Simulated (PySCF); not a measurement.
Bonds broken one at a time in the series allyl-X. Isolated molecules, 0 K electronic values unless said otherwise. One relaxed conformer stands for each flexible species; it need not be the lowest. Strings in code marks are SMILES.

The numbers are results of PBE-D3(BJ)/def2-TZVP // PBE0-D4/def2-TZVP (PySCF), not measurements. 

| species | highest occupied spin orbital (eV) |
|---|---|
| whole molecule (`C=CCC` (C–C–C–C torsion 120°)) | – |
| radical fragment (`[CH2]O`) | -3.68 |
| radical fragment (`C([O])C=C` (C–C–C–O torsion 0°)) | -5.99 |
| radical fragment (`C#C[CH2]`) | -5.10 |
